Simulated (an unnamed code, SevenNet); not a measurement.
## Si (P6₃/mmc, No. 194, 4 atoms in the cell; start mp-165; another form than the element's usual one): lattice parameter a by level of theory

No measured value is used here.

```csv
level (code),value (Å)
SevenNet-0,3.848
LDA (unnamed code),3.802
PBE (unnamed code),3.851
PBEsol (unnamed code),3.825
PBE-D3(BJ) (unnamed code),3.816
PBE-D4 (unnamed code),3.815
```

SevenNet-0, LDA, PBE, PBEsol, PBE-D3(BJ), PBE-D4: the relaxation could not lower the start's symmetry, so the cell can be a saddle point above a distorted one. The unnamed code's density-functional and Hartree–Fock values are scalar-relativistic unless marked +SOC, with PAW data made under PBE.

Machine-learned potentials (SevenNet-0) are trained on DFT data: a solid inside that data is no test of them.

A start named mp-… is a Materials Project structure, which need not be a measured phase.

The unnamed code is a first-principles code.
